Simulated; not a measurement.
## Relative stability

Two relaxed structures of CHOS₂ (charge +1), singlet (PBE0-D4/def2-TZVP; forces vanish, vibrations not checked).

A:

S1  (-1.066, 1.475, 0.032)
C2  (-0.553, 0.089, 0.302)
O3  (1.129, -1.635, -0.429)
S4  (-0.082, -1.451, 0.611)
H5  (1.987, -1.529, 0.017)
(Å)

B:

```
5
angstrom
S 1.2451 -1.0231 -0.1871
C -0.1487 -0.1449 0.1172
O -0.6774 0.9873 -0.0512
S -0.6138 -1.5756 0.8313
H -0.1214 1.6330 -0.5265
```

Program: an electronic-structure code. Basis: def2-TZVPP. Cores are frozen in the correlated methods. B3LYP uses VWN-RPA correlation.

**Question.** Which structure is lower at CCSD(T), and by how much? (An estimate is asked for; the value comes from the calculation.)

**Answer.** By the calculation: B, by 0.303 eV (electronic energy, against the other). By their contacts, A is CHOS₂ ([OH][S][C][S]), total charge +1 and B is CHOS₂ ([OH][C]1[S][S]1), total charge +1.

All methods give the same order:

| method | E(B) − E(A) (eV) |
| --- | --- |
| PBE-D4 | -0.452 |
| r2SCAN-D4 | -0.391 |
| PBE0-D4 | -0.526 |
| B3LYP-D4 | -0.303 |
| wB97M-V | -0.391 |
| HF | -0.356 |
| MP2 | -0.253 |
| CCSD | -0.314 |
| CCSD(T) | -0.303 |

T1 diagnostic: at most 0.020. The restricted Hartree–Fock reference is unstable towards an unrestricted one at one or more of these structures.

Labels in which every atom is bracketed show which atoms are joined, not bond orders.

For scale, one of the runs: CCSD(T)/def2-TZVPP, 160 basis functions, launched by `dft run in.yaml --threads 2 --pin off --events-out ev --progress --plain --max-ram 4352MiB`. Hardware: 2 CPU threads of an Arm Neoverse V1, shared host. Wall time 31 s; peak host memory 1.1 GiB.
